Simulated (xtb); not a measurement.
# GFN-FF run of C3H4FN (SMILES NC1C=C1F)

What is the energy change on altering one bond length of C3H4FN at GFN-FF? 

Program for the calculation: xtb 6.7.1.

7 further runs of the same task are left out: 7 set aside as unsound or not needed.

## (1) The structure to begin with

C3H4FN has 9 atoms, charge 0, and is taken as a singlet. As SMILES, `NC1C=C1F`. The coordinates come from a GFN2-xTB relaxation. This is one conformer, not always the lowest.

Bond lengths: N1–C2 1.434 Å, C2–C3 1.514 Å, C2–C4 1.493 Å, C3–C4 1.300 Å, C4–F5 1.325 Å, N1–H6 1.014 Å, N1–H7 1.014 Å, C2–H8 1.087 Å, C3–H9 1.062 Å. Some angles: N1–C2–C3 120.2°, N1–C2–C4 123.4°, C3–C2–C4 51.2°, C2–C3–C4 63.5°, C2–C4–C3 65.2°, C2–C4–F5 147.3°, C3–C4–F5 147.4°, N1–C2–H8 110.5°, C3–C2–H8 120.1°, C4–C2–H8 119.9°.

## (2) Energy and gradient at GFN-FF

Contents of mol.coord:

```
$coord
     -2.053962222117     -0.655130252885     -1.699922032668  n
      0.197419688240     -1.003784722879     -0.233456765436  c
      0.390436314609      0.106504964384      2.397117589088  c
      1.808260031393      1.128393263537      0.670663801630  c
      3.478815720085      2.901258724615      0.089950963532  f
     -2.910121540140      1.008773599848     -1.286374367555  h
     -1.676111483498     -0.702241125172     -3.578479875898  h
      1.048835793690     -2.826935796134     -0.646475307234  h
     -0.283572302261      0.043180241948      4.286957097281  h
$end
```

Launch:

```
$ xtb mol.coord --grad --gff | tee xtb.out
```

The log of the run, cut to the lines that bear on the results:

```text
* xtb version 6.7.1
[...]
         ::                     SUMMARY                     ::
         :::::::::::::::::::::::::::::::::::::::::::::::::::::
         :: total energy              -1.588286533820 Eh    ::
         :: gradient norm              0.036176039786 Eh/a0 ::
         ::.................................................::
         :: bond energy               -1.696618818894 Eh    ::
         :: angle energy               0.071133782537 Eh    ::
         :: torsion energy             0.008579134229 Eh    ::
         :: repulsion energy           0.072534755643 Eh    ::
         :: electrostat energy        -0.041028781115 Eh    ::
         :: dispersion energy         -0.003142546787 Eh    ::
         :: HB energy                 -0.000000011863 Eh    ::
         :: XB energy                  0.000000000000 Eh    ::
         :: bonded atm energy          0.000255952431 Eh    ::
         :: external energy            0.000000000000 Eh    ::
         :: add. restraining           0.000000000000 Eh    ::
         :: total charge              -0.000000000000 e     ::
[...]
molecular dipole:
                 x           y           z       tot (Debye)
 q only:       -0.762      -0.602       0.009       2.469
           -------------------------------------------------
          | TOTAL ENERGY               -1.588286533820 Eh   |
          | GRADIENT NORM               0.036176039786 Eh/α |
           -------------------------------------------------
########################################################################
[WARNING] Runtime exception occurred
-1- gfnff_setup: Could not read topology file.
########################################################################
[...]
```

Standard error:

```text
normal termination of xtb
```

Run time: 0.035 s. Hardware: 1 thread of Intel Xeon Platinum 8559C (Emerald Rapids), shared host.

## (3) The distorted shape, same level

Contents of .CHRG:

```
0
```

Contents of .UHF:

```
0
```

Contents of struc.xyz:

```xyz
9

N     -1.11691200    -0.34293900    -0.75039900
C      0.07446800    -0.52743900     0.02562100
C      0.17660800     0.06010100     1.41766100
C      0.92688800     0.60086100     0.50406100
F      1.81090800     1.53902100     0.19676100
H     -1.56997200     0.53756100    -0.53155900
H     -0.88696000    -0.37161000    -1.89365000
H      0.52501800    -1.49220900    -0.19293900
H     -0.18006200     0.02659100     2.41772100
```

Launch:

```
$ xtb struc.xyz --gfnff --grad > out.txt
```

The log of the run, cut to the lines that bear on the results:

```text
* xtb version 6.7.1
[...]
         ::                     SUMMARY                     ::
         :::::::::::::::::::::::::::::::::::::::::::::::::::::
         :: total energy              -1.574557774467 Eh    ::
         :: gradient norm              0.126598567325 Eh/a0 ::
         ::.................................................::
         :: bond energy               -1.676407282760 Eh    ::
         :: angle energy               0.070845201409 Eh    ::
         :: torsion energy             0.008411267031 Eh    ::
         :: repulsion energy           0.064638629986 Eh    ::
         :: electrostat energy        -0.039164975524 Eh    ::
         :: dispersion energy         -0.003137368135 Eh    ::
         :: HB energy                 -0.000000011315 Eh    ::
         :: XB energy                  0.000000000000 Eh    ::
         :: bonded atm energy          0.000256764841 Eh    ::
         :: external energy            0.000000000000 Eh    ::
         :: add. restraining           0.000000000000 Eh    ::
         :: total charge              -0.000000000000 e     ::
[...]
molecular dipole:
                 x           y           z       tot (Debye)
 q only:       -0.768      -0.614       0.020       2.498
           -------------------------------------------------
          | TOTAL ENERGY               -1.574557774467 Eh   |
          | GRADIENT NORM               0.126598567325 Eh/α |
           -------------------------------------------------
########################################################################
[WARNING] Runtime exception occurred
-1- gfnff_setup: Could not read topology file.
########################################################################
[...]
```

Standard error:

```text
normal termination of xtb
```

Run time: 0.022 s. Hardware: 1 thread of Intel Xeon Platinum 8559C (Emerald Rapids), shared host.

## (4) What came out

Level: GFN-FF.

```
                                                         quantity         value
                      first shape: steric energy (arbitrary zero)   -1.58829 Eh
                 first shape: dipole moment (from atomic charges)        2.47 D
                                   first shape: dispersion energy  -8.25 kJ/mol
                            first shape: largest force on an atom    1.023 eV/Å
                  distorted shape: steric energy (arbitrary zero)   -1.57456 Eh
             distorted shape: dipole moment (from atomic charges)        2.50 D
                               distorted shape: dispersion energy  -8.24 kJ/mol
                        distorted shape: largest force on an atom    4.441 eV/Å
energy change with the N1–H7 bond stretched from 1.014 to 1.167 Å      0.374 eV
```

**Reading.** With the N1–H7 bond stretched from 1.014 to 1.167 Å the energy rises by 0.37 eV (36.0 kJ/mol). The first shape isn't relaxed at this level, so the change isn't measured from a minimum. The largest force (first shape) is 1.02 eV/Å: the shape isn't a stationary point for this species at this level.
